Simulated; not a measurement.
Input (wB97X/def2-TZVPD):

Input:
```yaml
crystal:
  periodic: [false, false, false]
  atoms:
    - {symbol: C, position_ang: [-0.75649777, 0.10525759, -0.01587538]}
    - {symbol: C, position_ang: [0.75649777, -0.10525759, 0.01587538]}
    - {symbol: H, position_ang: [-1.22990057, -0.57589849, -0.74540162]}
    - {symbol: H, position_ang: [-0.99992324, 1.14356223, -0.30390291]}
    - {symbol: H, position_ang: [-1.19853661, -0.09064851, 0.97735913]}
    - {symbol: H, position_ang: [0.99992324, -1.14356223, 0.30390291]}
    - {symbol: H, position_ang: [1.22990057, 0.57589849, 0.74540162]}
    - {symbol: H, position_ang: [1.19853661, 0.09064851, -0.97735913]}
basis:
  gaussian:
    orbitals: def2-TZVPD
hamiltonian:
  xc: {name: wB97X}
```

Output:

```
WARN dft: RAYON_NUM_THREADS=1 ignored (pool sized by the plan → 1); use --threads N
Functional definition: wB97X
integrals: 0.04 GiB planned
654 factors; their error is unknown
integrals: 0.07 GiB planned
310 factors; integrals over basis functions are off by at most 1.2e-6 eV
mean field: 0.49 GiB planned
mean field evaluation 1: about -2169.4352 eV, gradient 3.6e1 eV
mean field evaluation 2: about -2170.8455 eV, gradient 2.6e1 eV
mean field evaluation 4: about -2172.3616 eV, gradient 2.4e-1 eV
mean field evaluation 8: about -2172.3333 eV, gradient 5.8e-2 eV
mean field -2172.33332096 eV, -79.8317770847 hartree, gradient 2.4e-5 eV, S^2 0.000000; 0 other end points of the search recorded, 0 dependent functions left out
reference -2172.33329158 eV, -79.8317760052 hartree; 9, 9 occupied and 119, 119 virtual orbitals, 654 factors
Total energy: -2172.33329158 eV, -79.8317760052 hartree
```
